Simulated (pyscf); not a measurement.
**Four-centre exchange: H₂P–PH₂ + hydrogen (H₂) -> H₂P–PH₂ + hydrogen (H₂)**

Gas phase, singlet surface, charge 0. Bonds broken: P1–H7, H3–H8. Bonds formed: P1–H3, H7–H8. Optimised with ωB97X-D3(BJ)/def2-SVP in PySCF.

Transition state (Å):

```xyz
8

P     -0.9601    -0.9169    -0.5825
P     -0.6634     1.1087     0.2797
H     -0.9321    -0.0517    -2.0571
H     -1.6903    -1.3997     0.5959
H     -2.0115     1.2736     0.7109
H     -0.2326     0.6521     1.5590
H      0.5162    -0.5577    -1.3669
H      0.1166     0.0567    -2.1281
```

One imaginary mode, 2292i cm⁻¹; descent along it reached the two sides named.

```csv
bond,change,reactant side (Å),saddle,product side
P1–H7,breaks,1.422,1.710,3.5
H3–H8,breaks,0.761,1.057,3.0
P1–H3,forms,3.5,1.710,1.422
H7–H8,forms,3.0,1.057,0.761
```

Electronic energies relative to the separated reactants (eV):

```csv
level,barrier,reaction energy,reverse barrier
ωB97X-D3(BJ)/def2-TZVP,3.36,0.00,3.36
PBE/def2-TZVP,2.80,0.00,2.80
r²SCAN/def2-TZVP,3.02,0.00,3.02
B3LYP-D3(BJ)/def2-TZVP,3.18,0.00,3.18
PBE0-D3(BJ)/def2-TZVP,3.03,0.00,3.03
M06-2X/def2-TZVP,3.41,0.00,3.41
ωB97M-D3(BJ)/def2-TZVP,3.27,0.00,3.27
HF/def2-TZVP,4.36,0.00,4.36
```

With ωB97M-D3(BJ)/def2-TZVP energies and thermal terms (ideal gas, 1 atm, RRHO with modes under 100 cm⁻¹ raised to 100, one conformer, R ln 2 for chiral ones without a mode under 150 cm⁻¹), in eV:

```csv
T (K),ΔH‡,ΔG‡,ΔH,ΔG
298,3.22,3.59,0.00,0.00
600,3.18,4.00,0.00,0.00
900,3.18,4.41,0.00,0.00
1200,3.20,4.81,0.00,0.00
```

From the product side, PH₂• + PH₂• + H₂ lies, by one bond made or cut, 0.58 eV under this saddle at ωB97M-D3(BJ)/def2-TZVP. The same reactants have a lower exit, to PH₂• + PH₂• + H₂ (no saddle counted: cutting one bond costs +2.70 eV at ωB97M-D3(BJ)/def2-TZVP, against +3.27 eV here). This is the saddle that the search found; another between the same sides may lie lower.
